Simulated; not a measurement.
# C4H8O: levels of theory

The task, for C4H8O: compare levels of theory; the runs are relaxing the atoms, harmonic vibrations and batch of species.

Computed with an electronic-structure code (DFT unrestricted wB97X-V, Gaussian basis def2-TZVP, and further levels as typed in the inputs, unless a step's input says otherwise).

## (1) The system as given

Bond lengths: O1–C2 1.170 Å, C2–C3 1.646 Å, C3–C4 1.522 Å, C3–C5 1.503 Å, C2–H6 1.108 Å, C3–H7 1.096 Å, C4–H8 1.098 Å, C4–H9 1.090 Å, C4–H10 1.089 Å, C5–H11 1.089 Å, C5–H12 1.089 Å, C5–H13 1.096 Å. Angles (14 of 21 angles, heavy atoms first): O1–C2–C3 122.7°, C2–C3–C4 102.4°, C2–C3–C5 111.6°, C4–C3–C5 117.0°, O1–C2–H6 124.6°, C3–C2–H6 112.7°, C2–C3–H7 99.0°, C4–C3–H7 111.9°, C5–C3–H7 113.0°, C3–C4–H8 105.2°, C3–C4–H9 112.4°, C3–C4–H10 113.6°, C3–C5–H11 112.4°, C3–C5–H12 112.7°.

As a file:

```xyz
13

O    -1.7442   -1.5162   -0.0858
C    -0.9930   -0.9600   -0.7897
C    -0.0561    0.2930   -0.2796
C     1.3285   -0.3357   -0.2268
C    -0.5810    0.8932    0.9940
H    -0.8093   -1.2270   -1.8494
H    -0.1706    0.9559   -1.1446
H     2.0124    0.4946   -0.0061
H     1.4232   -1.0624    0.5795
H     1.6438   -0.7777   -1.1712
H    -0.4896    0.2145    1.8403
H    -1.6114    1.2344    0.9038
H     0.0337    1.7779    1.1958
```

## (2) Relaxing the atoms: C4H8O, charge +1

It takes the final geometry of an earlier run.

Contents of input.yaml:

```yaml
relax:
  f_tol: 0.001
  max_steps: 200
crystal:
  periodic: [false, false, false]
  atoms:
    - { symbol: O, position_ang: [-1.74422477, -1.51617169, -0.0858405] }
    - { symbol: C, position_ang: [-0.99299295, -0.96003542, -0.78974621] }
    - { symbol: C, position_ang: [-0.05609364, 0.29296814, -0.27963802] }
    - { symbol: C, position_ang: [1.3284826, -0.33568384, -0.22683982] }
    - { symbol: C, position_ang: [-0.58103425, 0.89323407, 0.9939606] }
    - { symbol: H, position_ang: [-0.80932397, -1.22702493, -1.84943293] }
    - { symbol: H, position_ang: [-0.17056986, 0.95589249, -1.14464597] }
    - { symbol: H, position_ang: [2.01241676, 0.49455479, -0.00609613] }
    - { symbol: H, position_ang: [1.42319009, -1.06242501, 0.57946982] }
    - { symbol: H, position_ang: [1.64380346, -0.77772963, -1.17120328] }
    - { symbol: H, position_ang: [-0.48958352, 0.21447267, 1.84030165] }
    - { symbol: H, position_ang: [-1.61143147, 1.23437514, 0.90382312] }
    - { symbol: H, position_ang: [0.03365234, 1.77791611, 1.19582521] }
magnetization:
  spin_polarized: true
  initial_magnetization: 1
total_charge: 1
basis:
  gaussian: { orbitals: def2-TZVP }
hamiltonian:
  xc: { name: wB97X-V }
```

Launch:

```bash
> dft run input.yaml --threads 4 --pin off --max-ram 12288MiB --backend cpu --events-out ev --progress --plain --runs-dir out
```

Output (excerpt; [...] marks lines left out):

```text
Warning: RAYON_NUM_THREADS=4 ignored (pool sized by the plan → 4); use --threads N
[...]
Functional definition: wB97X-V
[...]
      + integral(e_c_pw_opposite_spin*poly(b97_u_opposite, cos0, cos1)) + vv10(b, c)
1223 factors; their error is unknown
378 factors; integrals over basis functions are off by at most 4.3e-7 eV
[...]
mean field -6316.35244952 eV, -232.1216711424 hartree, gradient 5.1e-5 eV, S^2 0.758030; 0 other end points of the search recorded, 0 dependent functions left out
[...]
reference -6316.35244774 eV, -232.1216710769 hartree; 20, 19 occupied and 183, 184 virtual orbitals, 1223 factors
[...]
Atom 5 at    -0.783432    -1.281992    -1.825756 Å, force    -0.000170     0.000399     0.000205 eV/Å
Atom 6 at    -0.177882     0.957796    -1.153686 Å, force    -0.000017     0.000129    -0.000315 eV/Å
Atom 7 at     2.010476     0.500087     0.009038 Å, force    -0.000121    -0.000472    -0.000021 eV/Å
Atom 8 at     1.416379    -1.070098     0.562866 Å, force     0.000039     0.000005    -0.000121 eV/Å
Atom 9 at     1.653204    -0.755559    -1.183877 Å, force     0.000111     0.000005     0.000046 eV/Å
Atom 10 at    -0.492804     0.196550     1.832706 Å, force     0.000064     0.000066    -0.000187 eV/Å
Atom 11 at    -1.612909     1.234226     0.907121 Å, force     0.000023    -0.000057     0.000047 eV/Å
Atom 12 at     0.043258     1.765144     1.206127 Å, force     0.000000     0.000061    -0.000076 eV/Å
Dipole moment:     0.079348    -0.034301    -0.507673 e Å
```

It took 2.7 min on 4 threads of AMD EPYC 7R43 (Zen 3), shared host; peak memory 0.89 GiB.

Relaxation path:

| step | energy from step 1 (eV) | largest force component (eV/Å) |
| --- | --- | --- |
| 1 | 0.0000 | 0.1631 |
| 2 | -0.0022 | 0.1393 |
| 3 | -0.0030 | 0.0970 |
| 4 | -0.0034 | 0.0727 |
| 5 | -0.0035 | 0.1007 |
| 6 | -0.0039 | 0.0485 |
| 7 | -0.0041 | 0.0302 |
| 8 | -0.0041 | 0.0226 |
| 9 | -0.0042 | 0.0155 |
| 10 | -0.0042 | 0.0163 |
| 11 | -0.0042 | 0.0270 |
| 12 | -0.0043 | 0.0159 |
| 13 | -0.0042 | 0.0188 |
| 14 | -0.0043 | 0.0047 |
| 15 | -0.0043 | 0.0020 |
| 16 | -0.0043 | 0.0015 |
| 17 | -0.0043 | 0.0009 |

Step 1 is the start. Step 13 was tried and not accepted.

Before: Bond lengths: O1–C2 1.170 Å, C2–C3 1.646 Å, C3–C4 1.522 Å, C3–C5 1.503 Å, C2–H6 1.108 Å, C3–H7 1.096 Å, C4–H8 1.098 Å, C4–H9 1.090 Å, C4–H10 1.089 Å, C5–H11 1.089 Å, C5–H12 1.089 Å, C5–H13 1.096 Å. Angles (14 of 21 angles, heavy atoms first): O1–C2–C3 122.7°, C2–C3–C4 102.4°, C2–C3–C5 111.6°, C4–C3–C5 117.0°, O1–C2–H6 124.6°, C3–C2–H6 112.7°, C2–C3–H7 99.0°, C4–C3–H7 111.9°, C5–C3–H7 113.0°, C3–C4–H8 105.2°, C3–C4–H9 112.4°, C3–C4–H10 113.6°, C3–C5–H11 112.4°, C3–C5–H12 112.7°.

After: Bond lengths: O1–C2 1.173 Å, C2–C3 1.622 Å, C3–C4 1.525 Å, C3–C5 1.510 Å, C2–H6 1.111 Å, C3–H7 1.099 Å, C4–H8 1.096 Å, C4–H9 1.093 Å, C4–H10 1.092 Å, C5–H11 1.092 Å, C5–H12 1.091 Å, C5–H13 1.095 Å. Angles (14 of 21 angles, heavy atoms first): O1–C2–C3 122.2°, C2–C3–C4 102.9°, C2–C3–C5 111.7°, C4–C3–C5 116.2°, O1–C2–H6 123.5°, C3–C2–H6 114.2°, C2–C3–H7 99.6°, C4–C3–H7 111.7°, C5–C3–H7 113.0°, C3–C4–H8 105.7°, C3–C4–H9 111.9°, C3–C4–H10 113.3°, C3–C5–H11 111.9°, C3–C5–H12 112.4°.

## (3) Harmonic vibrations

It takes the final geometry of step 2.

Contents of input.yaml:

```yaml
crystal:
  periodic: [false, false, false]
  atoms:
    - { symbol: O, position_ang: [-1.77141701, -1.46435863, -0.0816782] }
    - { symbol: C, position_ang: [-0.98564036, -0.95043858, -0.78445933] }
    - { symbol: C, position_ang: [-0.0635961, 0.28867203, -0.28999915] }
    - { symbol: C, position_ang: [1.33133365, -0.32603423, -0.2326779] }
    - { symbol: C, position_ang: [-0.58067909, 0.89034857, 0.99421422] }
    - { symbol: H, position_ang: [-0.78343214, -1.28199245, -1.82575618] }
    - { symbol: H, position_ang: [-0.17788155, 0.95779552, -1.1536863] }
    - { symbol: H, position_ang: [2.01047623, 0.50008732, 0.0090382] }
    - { symbol: H, position_ang: [1.41637895, -1.07009765, 0.56286622] }
    - { symbol: H, position_ang: [1.65320383, -0.75555876, -1.18387728] }
    - { symbol: H, position_ang: [-0.49280379, 0.19655031, 1.83270593] }
    - { symbol: H, position_ang: [-1.61290942, 1.23422552, 0.90712058] }
    - { symbol: H, position_ang: [0.04325762, 1.76514392, 1.20612674] }
magnetization:
  spin_polarized: true
  initial_magnetization: 1
total_charge: 1
basis:
  gaussian: { orbitals: def2-TZVP }
hamiltonian:
  xc: { name: wB97X-V }
phonons: {}
```

Launch:

```bash
> dft run input.yaml --threads 4 --pin off --max-ram 12288MiB --backend cpu --events-out ev --progress --plain --runs-dir out
```

Output (excerpt; [...] marks lines left out):

```text
Warning: RAYON_NUM_THREADS=4 ignored (pool sized by the plan → 4); use --threads N
[...]
Functional definition: wB97X-V
[...]
      + integral(e_c_pw_opposite_spin*poly(b97_u_opposite, cos0, cos1)) + vv10(b, c)
1223 factors; their error is unknown
378 factors; integrals over basis functions are off by at most 4.2e-7 eV
[...]
reference -6316.35654148 eV, -232.1218215191 hartree; 20, 19 occupied and 183, 184 virtual orbitals, 1223 factors
[...]
1223 factors; their error is unknown
378 factors; integrals over basis functions are off by at most 4.2e-7 eV
mean field -6316.35654290 eV, -232.1218215715 hartree, gradient 1.9e-6 eV, S^2 0.757944; 0 other end points of the search recorded, 0 dependent functions left out
[...]
reference -6316.35654112 eV, -232.1218215058 hartree; 20, 19 occupied and 183, 184 virtual orbitals, 1223 factors
```

## (4) More of the same log: c-wb-vib

The log, continued (excerpt; [...] marks lines left out):

```text
[...]
1223 factors; their error is unknown
378 factors; integrals over basis functions are off by at most 4.2e-7 eV
[...]
mean field -6316.35654766 eV, -232.1218217463 hartree, gradient 1.9e-6 eV, S^2 0.757946; 0 other end points of the search recorded, 0 dependent functions left out
[...]
reference -6316.35654587 eV, -232.1218216805 hartree; 20, 19 occupied and 183, 184 virtual orbitals, 1223 factors
[...]
1223 factors; their error is unknown
[...]
1223 factors; their error is unknown
378 factors; integrals over basis functions are off by at most 4.2e-7 eV
mean field -6316.35666160 eV, -232.1218259335 hartree, gradient 1.9e-6 eV, S^2 0.757945; 0 other end points of the search recorded, 0 dependent functions left out
[...]
reference -6316.35665981 eV, -232.1218258678 hartree; 20, 19 occupied and 183, 184 virtual orbitals, 1223 factors
[...]
1223 factors; their error is unknown
378 factors; integrals over basis functions are off by at most 4.2e-7 eV
```

## (5) The output, continued: c-wb-vib

The log, continued (excerpt; [...] marks lines left out):

```text
mean field -6316.35666185 eV, -232.1218259426 hartree, gradient 1.9e-6 eV, S^2 0.757945; 0 other end points of the search recorded, 0 dependent functions left out
[...]
reference -6316.35666006 eV, -232.1218258768 hartree; 20, 19 occupied and 183, 184 virtual orbitals, 1223 factors
[...]
1223 factors; their error is unknown
378 factors; integrals over basis functions are off by at most 4.2e-7 eV
[...]
Atom 12 at     0.043258     1.765144     1.206127 Å, force     0.000027     0.000129    -0.000043 eV/Å
Dipole moment:     0.079348    -0.034301    -0.507673 e Å
Vibrations: 67.02 211.69 244.47 268.22 316.03 367.84 449.69 481.12 833.11 871.41 928.65 949.00 1002.55 1034.50 1121.67 1197.57 1240.48 1347.98 1400.31 1426.28 1455.58 1472.12 1480.19 1502.45 1811.79 2926.37 3054.15 3067.27 3070.17 3132.32 3143.68 3162.91 3170.72 cm⁻¹, zero-point energy 2.988597 eV
```

Run time: 6.9 min. Hardware: 4 threads of AMD EPYC 7R43 (Zen 3), shared host; peak memory 0.84 GiB.

Harmonic frequencies from the force constants, with rigid motions projected out (i: imaginary):

| mode | cm⁻¹ |
| --- | --- |
| 1 | 67 |
| 2 | 212 |
| 3 | 245 |
| 4 | 268 |
| 5 | 316 |
| 6 | 368 |
| 7 | 450 |
| 8 | 481 |
| 9 | 833 |
| 10 | 872 |
| 11 | 929 |
| 12 | 949 |
| 13 | 1003 |
| 14 | 1035 |
| 15 | 1122 |
| 16 | 1198 |
| 17 | 1241 |
| 18 | 1348 |
| 19 | 1401 |
| 20 | 1426 |
| 21 | 1456 |
| 22 | 1472 |
| 23 | 1480 |
| 24 | 1503 |
| 25 | 1812 |
| 26 | 2927 |
| 27 | 3054 |
| 28 | 3068 |
| 29 | 3071 |
| 30 | 3133 |
| 31 | 3144 |
| 32 | 3163 |
| 33 | 3171 |

## (6) Relaxing the atoms: B2PLYP, Gaussian basis def2-TZVP, charge +0

It takes the final geometry of an earlier run.

Contents of input.yaml:

```yaml
relax:
  f_tol: 0.001
  max_steps: 200
crystal:
  periodic: [false, false, false]
  atoms:
    - { symbol: O, position_ang: [-1.95919233, -1.31544925, -0.1524352] }
    - { symbol: C, position_ang: [-0.99333625, -0.91579723, -0.74809964] }
    - { symbol: C, position_ang: [-0.10148079, 0.2220465, -0.30918468] }
    - { symbol: C, position_ang: [1.35107764, -0.27266091, -0.24999627] }
    - { symbol: C, position_ang: [-0.56465264, 0.85759991, 0.99428029] }
    - { symbol: H, position_ang: [-0.68484191, -1.39572847, -1.70346055] }
    - { symbol: H, position_ang: [-0.16283679, 0.95910773, -1.12270516] }
    - { symbol: H, position_ang: [2.02760764, 0.56020637, -0.05632462] }
    - { symbol: H, position_ang: [1.47611497, -1.00298863, 0.55216461] }
    - { symbol: H, position_ang: [1.65585467, -0.74219753, -1.18747953] }
    - { symbol: H, position_ang: [-0.5160498, 0.13693524, 1.81194674] }
    - { symbol: H, position_ang: [-1.59652849, 1.20008222, 0.92195309] }
    - { symbol: H, position_ang: [0.06826407, 1.70884506, 1.24934091] }
basis:
  gaussian: { orbitals: def2-TZVP }
hamiltonian:
  xc: { name: B2PLYP }
```

Launch:

```bash
> dft run input.yaml --threads 4 --pin off --max-ram 12288MiB --backend cpu --events-out ev --progress --plain --runs-dir out
```

Output (excerpt; [...] marks lines left out):

```text
Warning: RAYON_NUM_THREADS=4 ignored (pool sized by the plan → 4); use --threads N
[...]
Functional definition: B2PLYP
[...]
1534 factors; integrals over basis functions are off by at most 3.6e-4 eV
[...]
mean field -6314.38212490 eV, -232.0492630482 hartree, gradient 6.1e-6 eV, S^2 0.000000; 0 other end points of the search recorded, 0 dependent functions left out
[...]
Atom 8 at     1.471197    -1.004186     0.550930 Å, force    -0.000022     0.000010     0.000022 eV/Å
Atom 9 at     1.656848    -0.739427    -1.186363 Å, force     0.000027    -0.000015    -0.000053 eV/Å
Atom 10 at    -0.517550     0.134712     1.807004 Å, force     0.000001    -0.000017    -0.000038 eV/Å
Atom 11 at    -1.595273     1.200826     0.919200 Å, force    -0.000047     0.000052     0.000036 eV/Å
Atom 12 at     0.068222     1.706608     1.249159 Å, force    -0.000074     0.000067    -0.000052 eV/Å
Dipole moment:     0.471932     0.269644    -0.185937 e Å
```

Wall time 1.8 min (4 threads of AMD EPYC 7R43 (Zen 3), shared host); peak memory 0.75 GiB.

Relaxation path:

```
step  energy from step 1 (eV)  largest force component (eV/Å)
   1                   0.0000                          0.3041
   2                  -0.0009                          0.0933
   3                  -0.0007                          0.0797
   4                  -0.0010                          0.0156
   5                  -0.0010                          0.0099
   6                  -0.0011                          0.0039
   7                  -0.0011                          0.0014
   8                  -0.0011                          0.0020
   9                  -0.0011                          0.0038
  10                  -0.0011                          0.0068
  11                  -0.0011                          0.0014
  12                  -0.0011                          0.0005
```

Step 1 is the start. Steps 3, 10 were tried and not accepted.

Before: Bond lengths: O1–C2 1.203 Å, C2–C3 1.511 Å, C3–C4 1.536 Å, C3–C5 1.522 Å, C2–H6 1.113 Å, C3–H7 1.099 Å, C4–H8 1.090 Å, C4–H9 1.092 Å, C4–H10 1.092 Å, C5–H11 1.091 Å, C5–H12 1.090 Å, C5–H13 1.091 Å. Angles (14 of 21 angles, heavy atoms first): O1–C2–C3 125.5°, C2–C3–C4 109.1°, C2–C3–C5 112.6°, C4–C3–C5 112.9°, O1–C2–H6 120.3°, C3–C2–H6 114.2°, C2–C3–H7 104.9°, C4–C3–H7 107.3°, C5–C3–H7 109.7°, C3–C4–H8 110.3°, C3–C4–H9 110.6°, C3–C4–H10 111.7°, C3–C5–H11 110.6°, C3–C5–H12 111.3°.

After: Bond lengths: O1–C2 1.208 Å, C2–C3 1.510 Å, C3–C4 1.534 Å, C3–C5 1.521 Å, C2–H6 1.110 Å, C3–H7 1.098 Å, C4–H8 1.090 Å, C4–H9 1.091 Å, C4–H10 1.091 Å, C5–H11 1.090 Å, C5–H12 1.089 Å, C5–H13 1.090 Å. Angles (14 of 21 angles, heavy atoms first): O1–C2–C3 125.4°, C2–C3–C4 108.9°, C2–C3–C5 112.4°, C4–C3–C5 112.8°, O1–C2–H6 120.2°, C3–C2–H6 114.4°, C2–C3–H7 105.1°, C4–C3–H7 107.4°, C5–C3–H7 109.8°, C3–C4–H8 110.4°, C3–C4–H9 110.6°, C3–C4–H10 111.7°, C3–C5–H11 110.6°, C3–C5–H12 111.3°.

[end of part 1 of 3]
